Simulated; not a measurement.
We consider antifluorite Na2Se, described by revPBE (PAW).

Output (set-up and result lines):

```
Crystal: 3 atoms, lattice volume = 78.964 Å³
Basis set: ecut = 520 eV, 2109 PW (Γ), exchange–correlation on 72×72×72 points (8 copies of the dense FFT grid, shifted against one another)
Bands: 21, of which v1, the nominal top of the filled ones, is band 17 counted from 1 (16 counted from 0)
Symmetry: 48 space group operations
Space group: Fm-3m (ITA 225), of the structure as read, at distance tolerance 4.3e-5 Å
k-points: 29 of 512
Functional: x = revpbe(κ = 1.245, μ = 0.2195149727645171), c = pbe(β = 0.06672455060314922)
SCF iter   1: F=—  HF=-8453.336642 eV  |F-HF|=—  |Δ(HF+E_count)|=         —  Δρ=2.20e-3  dr2=3.48e-3
SCF iter   2: F=—  HF=-8453.335339 eV  |F-HF|=—  |Δ(HF+E_count)|=   1.30e-3  Δρ=9.37e-4  dr2=7.22e-4
  ...
SCF iter   7: F=—  HF=-8453.335099 eV  |F-HF|=—  |Δ(HF+E_count)|=   4.94e-8  Δρ=1.43e-6  dr2=3.14e-9
SCF iter   8: F=-8453.335099 eV  HF=-8453.335099 eV  |F-HF|=4.00e-11  |Δ(HF+E_count)|=  5.11e-10  Δρ=2.55e-7  dr2=9.54e-11
SCF 1 converged in 8 iterations: F = -8453.335099 eV  dr2 = 9.54e-11
SCF converged after 8 iterations
Free energy (F): -8453.335099 eV
Internal energy: -8453.335099 eV  (E = F + TS)
E sigma→0 (E₀):  -8453.335099 eV
Fermi energy:    3.927603 eV
--- Forces (eV/Å), atoms counted from 1 ---
  atom   1  Na     0.00000000    -0.00000000     0.00000000
  atom   2  Na     0.00000000    -0.00000000     0.00000000
  atom   3  Se    -0.00000000     0.00000000    -0.00000000
--- Stress (GPa, compression-positive) ---
        1.510205       0.000000       0.000000
       -0.000000       1.510205      -0.000000
       -0.000000      -0.000000       1.510205
  P = ⅓ Tr σ = 1.5102 GPa (15.102 kbar)
```

Problem. Write an input file that could have produced this run (the log leaves some choices open).

Solution. Several could match; the one computed here: 
Input:
```yaml
crystal:
  lattice:
    - [0.0, 3.4051188183, 3.4051188183]
    - [3.4051188183, 0.0, 3.4051188183]
    - [3.4051188183, 3.4051188183, 0.0]
  atoms:
    - { symbol: Na, position: [0.25, 0.25, 0.25] }
    - { symbol: Na, position: [0.75, 0.75, 0.75] }
    - { symbol: Se, position: [0.0, 0.0, 0.0] }
basis:
  ecutwfc: 520
  ecutrho_ratio: 4
  xc_grid: 2
kpoints:
  mp_grid: { grid: [8, 8, 8] }
hamiltonian:
  xc: revpbe
  dispersion: none
  pseudopotentials: { kind: paw }
scf:
  occupations: { method: fermi_dirac, width: 0.01 }
  convergence: { dr2_threshold: 0.0000000003 }
output:
  forces: true
  stress: true
  eigenvalues: true
```

The cell is one volume of an energy–volume scan, off the minimum.

The PAW data were made under PBE.
